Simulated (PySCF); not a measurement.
# Checking a proposed structure

A compound C4H8O gives the data below (simulated from a calculation) and was assigned the structure `CC(C)C=O`.

¹³C{¹H} NMR (computed): δ 72.6 (CH), 35.2 (CH2, 2C), 14.3 (CH2).

¹H NMR (300 MHz, computed): δ 4.27 (m, 1H), 2.09 (m, 2H), 1.90 (m, 2H), 1.55 (m, 1H), 1.35 (m, 1H), 0.84 (br s, 1H).

PySCF calculation with structure optimised with PBE0-D3(BJ)/def2-TZVP and shielding tensors at B97-2/pcSseg-2 (GIAO); isolated molecule, one conformer, relativity neglected, averaged over atoms made equivalent by symmetry, fast rotation or ring inversion.

Referencing at the same level of theory: ¹H and ¹³C vs TMS.

(1) Compare with the shifts computed for the proposed structure, pairing carbons in order of shift.

(2) Which isomer fits?

## Answers

(1) Mapped SMILES: `[CH3:1][CH:2]([CH3:3])[CH:4]=[O:5]`; H(Xn) means a hydrogen on atom n.

```json
{"atom": "C4", "computed for proposal": "211.9", "given list": "72.6", "difference": "+139.3"}
{"atom": "C2", "computed for proposal": "46.5", "given list": "35.2", "difference": "+11.3"}
{"atom": "C1", "computed for proposal": "18.4", "given list": "35.2", "difference": "-16.8"}
{"atom": "C3", "computed for proposal": "18.4", "given list": "14.3", "difference": "+4.1"}
```

The rms difference is 70.4 ppm and the largest +139.3 ppm at C4 (aldehyde carbonyl carbon). The carbon types in order of shift don't match either: CH, CH, CH3, CH3 for the proposal against CH, CH2, CH2, CH2 in the data. The proposal doesn't fit.

(2) SMILES C1CC(O)C1.

Carbon types of the structure: 1 × CH, 3 × CH2, leaving 1 H on heteroatoms. δC 72.6: sp3 CH bonded to O; deshielded by the electronegative neighbour. δC 35.2, 14.3: sp3 CH2 in a ring; saturated and bonded to C and H only. δH 4.27: hydrogen on an sp3 CH bonded to O; its carbon carries O, hence the downfield position. δH 0.84: hydrogen on an alcohol oxygen; labile proton, position sensitive to the medium.

The shifts were computed for this structure.

Exchangeable OH/NH protons stand at their gas-phase positions; hydrogen bonding in a real sample shifts them, mostly to higher δ. Shifts are as computed. Against solution values, carbons near 30 ppm lie about +3 ppm off and those near 130 ppm about +7 ppm. Of 1211 compounds with measured shifts, 218 miss one by over three times the rms of a fit or turn the order of signals round; such compounds aren't used in these exercises. Multiplicities follow the n + 1 count of equivalent neighbours, as no J values were calculated; m marks all less simple cases, F and P coupling included.

Of two timed runs behind this (B97-2/pcSseg-2 NMR shielding; inputs of 13 atoms), the shorter needed 24 s of wall time and the longer 56 s, on one thread of Arm Neoverse N1 or Arm Neoverse V2. The hosts were shared with other jobs.
